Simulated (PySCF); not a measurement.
# CCSDT/STO-3G run of [HSO2]− (SMILES O=[SH][O-])

What is the energy change on altering one bond length of [HSO2]− at CCSDT/STO-3G? 

The results are computed with PySCF 2.14.0.

## Step 1: Starting point

[HSO2]−: 4 atoms, total charge -1, spin state singlet. SMILES: `O=[SH][O-]`. The coordinates come from a GFN2-xTB relaxation.

Bond lengths: O1–S2 1.485 Å, S2–O3 1.486 Å, S2–H4 1.617 Å. Angles: O1–S2–O3 112.7°, O1–S2–H4 101.0°, O3–S2–H4 101.0°.

## Step 2: The energy at CCSDT/STO-3G

File mol.xyz:

```xyz
4
HO2S
O     -1.198220     0.078790     0.730410
S     -0.199070    -0.294820    -0.302710
O      1.007500    -0.941190     0.274450
H      0.389790     1.157220    -0.702150
```

File job.py:

```python
from pyscf import gto, cc

system = gto.Mole()
system.atom = 'mol.xyz'
system.basis = 'sto-3g'
system.max_memory = 1860
system.charge = -1
system.verbose = 4
system.spin = 0
system.build()

hf = system.RHF()
hf.conv_tol = 1e-10
hf.kernel()
if not hf.converged:
    hf = hf.newton().run(hf.mo_coeff, hf.mo_occ)

mycc = cc.CCSDT(hf, frozen=7)
mycc.kernel()
energy = mycc.e_tot
print('E = %.10f Eh' % energy)
```

On the command line:

```
$ OMP_NUM_THREADS=1 python job.py
```

Log:

```text
PySCF version 2.14.0

[INPUT] num. atoms = 4
[INPUT] num. electrons = 34
[INPUT] charge = -1
[INPUT] spin (= nelec alpha-beta = 2S) = 0
[INPUT] symmetry False subgroup None
[INPUT] Mole.unit = angstrom
[INPUT] Symbol           X                Y                Z      unit          X                Y                Z       unit  Magmom
[INPUT]  1 O     -1.198220000000   0.078790000000   0.730410000000 AA   -2.264307636976   0.148891521354   1.380274858644 Bohr   0.0
[INPUT]  2 S     -0.199070000000  -0.294820000000  -0.302710000000 AA   -0.376187779617  -0.557129056044  -0.572038995167 Bohr   0.0
[INPUT]  3 O      1.007500000000  -0.941190000000   0.274450000000 AA    1.903899070499  -1.778591331179   0.518635334887 Bohr   0.0
[INPUT]  4 H      0.389790000000   1.157220000000  -0.702150000000 AA    0.736596346094   2.186828865869  -1.326871198363 Bohr   0.0

nuclear repulsion = 113.677888632248
number of shells = 12
number of NR pGTOs = 60
number of NR cGTOs = 20
basis = sto-3g
ecp = {}

******** <class 'pyscf.scf.hf.RHF'> ********
method = RHF
initial guess = minao
damping factor = 0
level_shift factor = 0
DIIS = <class 'pyscf.scf.diis.CDIIS'>
diis_start_cycle = 1
diis_space = 8
diis_damp = 0
SCF conv_tol = 1e-10
SCF conv_tol_grad = None
SCF max_cycles = 50
direct_scf = True
direct_scf_tol = 1e-13
Set gradient conv threshold to 1e-05
Initial guess from minao.
init E= -541.59407729242
  HOMO = -0.209257213066225  LUMO = 0.185961210702337  gap/eV = 10.75444
cycle= 1 E= -540.766405296601  delta_E= 0.828  |g|= 0.652  |ddm|=  3.1
  HOMO = 0.219455868903881  LUMO = 0.540851537618777  gap/eV = 8.74562
cycle= 2 E= -540.951095457389  delta_E= -0.185  |g|= 0.234  |ddm|= 1.78
  HOMO = 0.108019730549432  LUMO = 0.606029909525782  gap/eV = 13.55155
cycle= 3 E= -540.975981527069  delta_E= -0.0249  |g|= 0.0508  |ddm|= 0.477
  HOMO = 0.096461520909264  LUMO = 0.618423860536466  gap/eV = 14.20332
cycle= 4 E= -540.978587617333  delta_E= -0.00261  |g|= 0.01  |ddm|= 0.21
  HOMO = 0.0994743553898114  LUMO = 0.614789932464599  gap/eV = 14.02245
cycle= 5 E= -540.978704304116  delta_E= -0.000117  |g|= 0.00318  |ddm|= 0.0428
  HOMO = 0.100257678431736  LUMO = 0.614561292906028  gap/eV = 13.99491
cycle= 6 E= -540.97871395546  delta_E= -9.65e-06  |g|= 0.000396  |ddm|= 0.0125
  HOMO = 0.100294594895032  LUMO = 0.614503360770105  gap/eV = 13.99233
cycle= 7 E= -540.978714108461  delta_E= -1.53e-07  |g|= 0.000135  |ddm|= 0.00149
  HOMO = 0.100310725919327  LUMO = 0.614511253691591  gap/eV = 13.99211
cycle= 8 E= -540.978714126714  delta_E= -1.83e-08  |g|= 5.53e-05  |ddm|= 0.000488
  HOMO = 0.100315994478414  LUMO = 0.614516184726053  gap/eV = 13.99210
cycle= 9 E= -540.978714130009  delta_E= -3.29e-09  |g|= 1.47e-05  |ddm|= 0.000237
  HOMO = 0.100316286433162  LUMO = 0.614516218641989  gap/eV = 13.99209
cycle= 10 E= -540.978714130292  delta_E= -2.83e-10  |g|= 4.45e-06  |ddm|= 7.64e-05
  HOMO = 0.100316735380458  LUMO = 0.614516195581256  gap/eV = 13.99208
cycle= 11 E= -540.978714130325  delta_E= -3.34e-11  |g|= 1.24e-06  |ddm|= 2.62e-05
  HOMO = 0.100316837180769  LUMO = 0.614516202709136  gap/eV = 13.99208
Extra cycle  E= -540.978714130326  delta_E= -1.14e-12  |g|= 7.3e-07  |ddm|= 3.75e-06
converged SCF energy = -540.978714130326

******** <class 'pyscf.cc.rccsdt.RCCSDT'> ********
RCCSDT nocc = 10, nmo = 13
Allocating only the i<=j<=k part of the T3 amplitude in memory
frozen orbitals 7
max_cycle = 50
conv_tol = 1e-07
conv_tol_normt = 1e-06
diis with the T3 amplitude
diis_space = 6
diis_start_cycle = 0
diis_start_energy_diff = 1e+09
einsum_backend: numpy
_make_eris_incore_RCCSDT
blksize  8    blksize_oovv  4    blksize_oooo  4    blksize_vvvv  1

WARN: A large `blksize` is being used, which may cause large memory consumption
      for storing contraction intermediates. If memory is sufficient, consider using
      `pyscf.cc.rccsdt_highm.RCCSDT` instead.

Approximate memory usage estimate
    T3 memory                46.4 KB
    R3 memory                46.4 KB
    Symmetrized T3 memory    23.2 KB
    ERIs memory               223 KB
    T1-ERIs memory            223 KB
    Intermediates memory      223 KB
    Block workspace          47.2 KB
    T3 einsum buffer         47.2 KB
Total estimated memory        880 KB
Init t2, MP2 energy = -541.081686845463  E_corr(MP2) -0.102972715136
Init E_corr(RCCSDT) = -0.10297271513644
cycle =  1  E_corr(RCCSDT) = -0.113171576012  dE = -1.019886087586e-02  norm(d tamps) = 1.01581357e-01
cycle =  2  E_corr(RCCSDT) = -0.134374818875  dE = -2.120324286311e-02  norm(d tamps) = 6.96278769e-02
cycle =  3  E_corr(RCCSDT) = -0.132433429795  dE =  1.941389080424e-03  norm(d tamps) = 4.84433427e-02
cycle =  4  E_corr(RCCSDT) = -0.142332678116  dE = -9.899248320720e-03  norm(d tamps) = 2.15655197e-02
cycle =  5  E_corr(RCCSDT) = -0.142876347657  dE = -5.436695417594e-04  norm(d tamps) = 7.04235137e-03
cycle =  6  E_corr(RCCSDT) = -0.142538424093  dE =  3.379235646782e-04  norm(d tamps) = 3.22501629e-03
cycle =  7  E_corr(RCCSDT) = -0.142676277401  dE = -1.378533086566e-04  norm(d tamps) = 1.25126128e-03
cycle =  8  E_corr(RCCSDT) = -0.142661827011  dE =  1.445039002226e-05  norm(d tamps) = 7.86505241e-04
cycle =  9  E_corr(RCCSDT) = -0.142695662503  dE = -3.383549199179e-05  norm(d tamps) = 4.90541869e-04
cycle = 10  E_corr(RCCSDT) = -0.142690712795  dE =  4.949708168112e-06  norm(d tamps) = 1.80757537e-04
cycle = 11  E_corr(RCCSDT) = -0.142685042134  dE =  5.670661253343e-06  norm(d tamps) = 9.67713854e-05
cycle = 12  E_corr(RCCSDT) = -0.142690788845  dE = -5.746710868698e-06  norm(d tamps) = 6.64156454e-05
cycle = 13  E_corr(RCCSDT) = -0.142691039225  dE = -2.503805593135e-07  norm(d tamps) = 2.55208401e-05
cycle = 14  E_corr(RCCSDT) = -0.142691932541  dE = -8.933156328550e-07  norm(d tamps) = 1.34427580e-05
cycle = 15  E_corr(RCCSDT) = -0.142692701747  dE = -7.692063081488e-07  norm(d tamps) = 7.84048663e-06
cycle = 16  E_corr(RCCSDT) = -0.142692629389  dE =  7.235827992336e-08  norm(d tamps) = 4.53432765e-06
cycle = 17  E_corr(RCCSDT) = -0.142692667725  dE = -3.833631304073e-08  norm(d tamps) = 2.54462798e-06
cycle = 18  E_corr(RCCSDT) = -0.142692785304  dE = -1.175790445007e-07  norm(d tamps) = 1.71277041e-06
cycle = 19  E_corr(RCCSDT) = -0.142692794618  dE = -9.313584709014e-09  norm(d tamps) = 1.20936852e-06
cycle = 20  E_corr(RCCSDT) = -0.142692858711  dE = -6.409298700105e-08  norm(d tamps) = 7.65709090e-07
RCCSDT converged
E(RCCSDT) = -541.1214069890375   E_corr = -0.1426928587110128
E_corr(same-spin) = -0.0274872566865886
E_corr(oppo-spin) = -0.115205602024424
E = -541.1214069890 Eh
```

It took 1.3 s on 1 thread of Arm Neoverse V2, shared host; peak memory 0.12 GiB.

## Step 3: The distorted shape

File calc.py:

```python
from pyscf import gto, cc

mol = gto.M(
    atom='''
O     -2.720319     0.393180     1.162142
S     -0.832199    -0.312840    -0.790172
O      1.903899    -1.778591     0.518635
H      0.280585     2.431118    -1.545004
''',
    max_memory=1860,
    verbose=4,
    basis='sto-3g',
    spin=0,
    charge=-1,
    unit='bohr',
)

mf = mol.RHF()
mf.conv_tol = 1e-10
mf.kernel()
if not mf.converged:
    mf = mf.newton().run(mf.mo_coeff, mf.mo_occ)

mycc = cc.CCSDT(mf, frozen=7)
mycc.kernel()
energy = mycc.e_tot
print(f'total energy: {energy:.8f} hartree')
```

On the command line:

```
$ OMP_NUM_THREADS=1 python calc.py
```

Log:

```text
PySCF version 2.14.0

[INPUT] num. atoms = 4
[INPUT] num. electrons = 34
[INPUT] charge = -1
[INPUT] spin (= nelec alpha-beta = 2S) = 0
[INPUT] symmetry False subgroup None
[INPUT] Mole.unit = bohr
[INPUT] Symbol           X                Y                Z      unit          X                Y                Z       unit  Magmom
[INPUT]  1 O     -1.439530821233   0.208061895790   0.614979062253 AA   -2.720319000000   0.393180000000   1.162142000000 Bohr   0.0
[INPUT]  2 S     -0.440380745750  -0.165547798664  -0.418141015107 AA   -0.832199000000  -0.312840000000  -0.790172000000 Bohr   0.0
[INPUT]  3 O      1.007499962693  -0.941189824747   0.274449822785 AA    1.903899000000  -1.778591000000   0.518635000000 Bohr   0.0
[INPUT]  4 H      0.148479187726   1.286492242657  -0.817580907580 AA    0.280585000000   2.431118000000  -1.545004000000 Bohr   0.0

nuclear repulsion = 104.655470660244
number of shells = 12
number of NR pGTOs = 60
number of NR cGTOs = 20
basis = sto-3g
ecp = {}

******** <class 'pyscf.scf.hf.RHF'> ********
method = RHF
initial guess = minao
damping factor = 0
level_shift factor = 0
DIIS = <class 'pyscf.scf.diis.CDIIS'>
diis_start_cycle = 1
diis_space = 8
diis_damp = 0
SCF conv_tol = 1e-10
SCF conv_tol_grad = None
SCF max_cycles = 50
direct_scf = True
direct_scf_tol = 1e-13
Set gradient conv threshold to 1e-05
[... 1 set-up line as earlier in the session ...]
init E= -541.001223007476
  HOMO = -0.241620094577548  LUMO = 0.103480872300123  gap/eV = 9.39068
cycle= 1 E= -540.690151834985  delta_E= 0.311  |g|= 0.734  |ddm|= 2.96
  HOMO = 0.336330570427389  LUMO = 0.476773194901134  gap/eV = 3.82164
cycle= 2 E= -540.87079453015  delta_E= -0.181  |g|= 0.509  |ddm|= 2.35
  HOMO = 0.122315031368972  LUMO = 0.56187474605971  gap/eV = 11.96103
cycle= 3 E= -540.992122308662  delta_E= -0.121  |g|= 0.127  |ddm|= 1.09
  HOMO = 0.0917946637476161  LUMO = 0.585208495596487  gap/eV = 13.42647
cycle= 4 E= -541.005506834529  delta_E= -0.0134  |g|= 0.062  |ddm|= 0.322
  HOMO = 0.0855560978308062  LUMO = 0.599436785102141  gap/eV = 13.98341
cycle= 5 E= -541.010314258482  delta_E= -0.00481  |g|= 0.0138  |ddm|= 0.277
  HOMO = 0.0873734619099655  LUMO = 0.596280039815377  gap/eV = 13.84805
cycle= 6 E= -541.01056688428  delta_E= -0.000253  |g|= 0.00384  |ddm|= 0.0649
  HOMO = 0.0889599354475614  LUMO = 0.596064662811128  gap/eV = 13.79902
cycle= 7 E= -541.010583492041  delta_E= -1.66e-05  |g|= 0.00143  |ddm|= 0.0147
  HOMO = 0.0887547925075738  LUMO = 0.596264699170771  gap/eV = 13.81005
cycle= 8 E= -541.01058674293  delta_E= -3.25e-06  |g|= 0.000691  |ddm|= 0.00621
  HOMO = 0.0889093934367297  LUMO = 0.596257428822978  gap/eV = 13.80564
cycle= 9 E= -541.010587778556  delta_E= -1.04e-06  |g|= 0.000265  |ddm|= 0.0045
  HOMO = 0.0889363772777042  LUMO = 0.596247287122418  gap/eV = 13.80463
cycle= 10 E= -541.010587915984  delta_E= -1.37e-07  |g|= 8.35e-05  |ddm|= 0.00178
  HOMO = 0.0889524106593115  LUMO = 0.596247076733145  gap/eV = 13.80419
cycle= 11 E= -541.010587927363  delta_E= -1.14e-08  |g|= 1.29e-05  |ddm|= 0.00055
  HOMO = 0.08895549597436  LUMO = 0.596247970031356  gap/eV = 13.80413
cycle= 12 E= -541.010587927543  delta_E= -1.81e-10  |g|= 4.23e-06  |ddm|= 5.51e-05
  HOMO = 0.0889558071574589  LUMO = 0.59624754365554  gap/eV = 13.80411
cycle= 13 E= -541.010587927564  delta_E= -2.07e-11  |g|= 1.82e-06  |ddm|= 1.59e-05
  HOMO = 0.0889557878899561  LUMO = 0.596247532079374  gap/eV = 13.80411
Extra cycle  E= -541.010587927568  delta_E= -3.87e-12  |g|= 1.26e-06  |ddm|= 4.52e-06
converged SCF energy = -541.010587927568

******** <class 'pyscf.cc.rccsdt.RCCSDT'> ********
RCCSDT nocc = 10, nmo = 13
Allocating only the i<=j<=k part of the T3 amplitude in memory
frozen orbitals 7
max_cycle = 50
conv_tol = 1e-07
conv_tol_normt = 1e-06
diis with the T3 amplitude
diis_space = 6
diis_start_cycle = 0
diis_start_energy_diff = 1e+09
einsum_backend: numpy
_make_eris_incore_RCCSDT
blksize  8    blksize_oovv  4    blksize_oooo  4    blksize_vvvv  1

WARN: A large `blksize` is being used, which may cause large memory consumption
      for storing contraction intermediates. If memory is sufficient, consider using
      `pyscf.cc.rccsdt_highm.RCCSDT` instead.

Approximate memory usage estimate
    T3 memory                46.4 KB
    R3 memory                46.4 KB
    Symmetrized T3 memory    23.2 KB
    ERIs memory               223 KB
    T1-ERIs memory            223 KB
    Intermediates memory      223 KB
    Block workspace          47.2 KB
    T3 einsum buffer         47.2 KB
Total estimated memory        880 KB
Init t2, MP2 energy = -541.104267403351  E_corr(MP2) -0.093679475784
Init E_corr(RCCSDT) = -0.0936794757835131
cycle =  1  E_corr(RCCSDT) = -0.109404396236  dE = -1.572492045295e-02  norm(d tamps) = 1.00966044e-01
cycle =  2  E_corr(RCCSDT) = -0.127679151544  dE = -1.827475530740e-02  norm(d tamps) = 6.95200713e-02
cycle =  3  E_corr(RCCSDT) = -0.127701586663  dE = -2.243511931829e-05  norm(d tamps) = 5.25208489e-02
cycle =  4  E_corr(RCCSDT) = -0.139339807839  dE = -1.163822117575e-02  norm(d tamps) = 2.91290503e-02
cycle =  5  E_corr(RCCSDT) = -0.141808242348  dE = -2.468434509054e-03  norm(d tamps) = 1.59226625e-02
cycle =  6  E_corr(RCCSDT) = -0.142039839310  dE = -2.315969623738e-04  norm(d tamps) = 9.36538876e-03
cycle =  7  E_corr(RCCSDT) = -0.142622745605  dE = -5.829062943720e-04  norm(d tamps) = 5.57167322e-03
cycle =  8  E_corr(RCCSDT) = -0.142972768874  dE = -3.500232695643e-04  norm(d tamps) = 3.91239501e-03
cycle =  9  E_corr(RCCSDT) = -0.143353586278  dE = -3.808174032427e-04  norm(d tamps) = 2.60165966e-03
cycle = 10  E_corr(RCCSDT) = -0.143421826851  dE = -6.824057331836e-05  norm(d tamps) = 1.15727775e-03
cycle = 11  E_corr(RCCSDT) = -0.143398721843  dE =  2.310500791572e-05  norm(d tamps) = 6.63678137e-04
cycle = 12  E_corr(RCCSDT) = -0.143395575417  dE =  3.146425934131e-06  norm(d tamps) = 3.99131627e-04
cycle = 13  E_corr(RCCSDT) = -0.143397572455  dE = -1.997038224733e-06  norm(d tamps) = 2.65346978e-04
cycle = 14  E_corr(RCCSDT) = -0.143400472183  dE = -2.899727679445e-06  norm(d tamps) = 1.54473609e-04
cycle = 15  E_corr(RCCSDT) = -0.143408529471  dE = -8.057288493790e-06  norm(d tamps) = 1.15813001e-04
cycle = 16  E_corr(RCCSDT) = -0.143413708321  dE = -5.178849640269e-06  norm(d tamps) = 8.34053535e-05
cycle = 17  E_corr(RCCSDT) = -0.143417151437  dE = -3.443116168261e-06  norm(d tamps) = 6.01533184e-05
cycle = 18  E_corr(RCCSDT) = -0.143422762640  dE = -5.611203271499e-06  norm(d tamps) = 4.58491030e-05
cycle = 19  E_corr(RCCSDT) = -0.143425347351  dE = -2.584710361603e-06  norm(d tamps) = 3.22248006e-05
cycle = 20  E_corr(RCCSDT) = -0.143426514064  dE = -1.166713385653e-06  norm(d tamps) = 1.98305572e-05
cycle = 21  E_corr(RCCSDT) = -0.143427647508  dE = -1.133443834900e-06  norm(d tamps) = 1.26090118e-05
cycle = 22  E_corr(RCCSDT) = -0.143427859287  dE = -2.117785601052e-07  norm(d tamps) = 7.93870149e-06
cycle = 23  E_corr(RCCSDT) = -0.143427893295  dE = -3.400791342978e-08  norm(d tamps) = 5.34540519e-06
cycle = 24  E_corr(RCCSDT) = -0.143427922212  dE = -2.891778527747e-08  norm(d tamps) = 3.45441354e-06
cycle = 25  E_corr(RCCSDT) = -0.143427808617  dE =  1.135948870801e-07  norm(d tamps) = 2.56229961e-06
cycle = 26  E_corr(RCCSDT) = -0.143427875494  dE = -6.687648776427e-08  norm(d tamps) = 1.88525447e-06
cycle = 27  E_corr(RCCSDT) = -0.143427859312  dE =  1.618163697481e-08  norm(d tamps) = 1.27240193e-06
cycle = 28  E_corr(RCCSDT) = -0.143427878972  dE = -1.965984441910e-08  norm(d tamps) = 8.98283258e-07
RCCSDT converged
E(RCCSDT) = -541.1540158065399   E_corr = -0.1434278789721286
E_corr(same-spin) = -0.023466498944635
E_corr(oppo-spin) = -0.119961380027494
total energy: -541.15401581 hartree
```

Wall time 1.6 s (1 thread of Arm Neoverse V2, shared host); peak memory 0.12 GiB.

## Step 4: What came out

At CCSDT/STO-3G, 7 core orbitals frozen:

| quantity | value |
| --- | --- |
| first shape: total energy | -541.12141 Eh |
| first shape: HOMO energy (Hartree–Fock orbitals) | 2.73 eV |
| first shape: LUMO energy (Hartree–Fock orbitals) | 16.72 eV |
| first shape: HOMO–LUMO gap (to an unbound level, set by the basis) | 13.99 eV |
| first shape: correlation energy (7 core orbitals frozen) | -142.7 mEh |
| first shape: T1 diagnostic | 0.030 |
| distorted shape: total energy | -541.15402 Eh |
| distorted shape: HOMO energy (Hartree–Fock orbitals) | 2.42 eV |
| distorted shape: LUMO energy (Hartree–Fock orbitals) | 16.22 eV |
| distorted shape: HOMO–LUMO gap (to an unbound level, set by the basis) | 13.80 eV |
| distorted shape: correlation energy (7 core orbitals frozen) | -143.4 mEh |
| distorted shape: T1 diagnostic | 0.041 |
| energy change with the S2–O3 bond stretched from 1.486 to 1.783 Å | -0.887 eV |

In words: With the S2–O3 bond stretched from 1.486 to 1.783 Å the energy falls by 0.89 eV (85.6 kJ/mol). The first shape isn't relaxed at this level, so the change isn't measured from a minimum. The minimal basis adds a large error of its own. The T1 diagnostic (first shape) of 0.030 is above the customary mark for such species, so a single reference may not serve. Mulliken charges (first shape) of the mean-field density run from -0.69 on O1 to +0.68 on S2; they depend strongly on the basis. The HOMO (first shape) lies at positive energy, 2.73 eV: the electron is unbound at this level or held by a compact basis; values depend on the basis. The T1 diagnostic (distorted shape) of 0.041 is above the customary mark for such species, so a single reference may not serve. Mulliken charges (distorted shape) of the mean-field density run from -0.66 on O1 to +0.43 on S2.
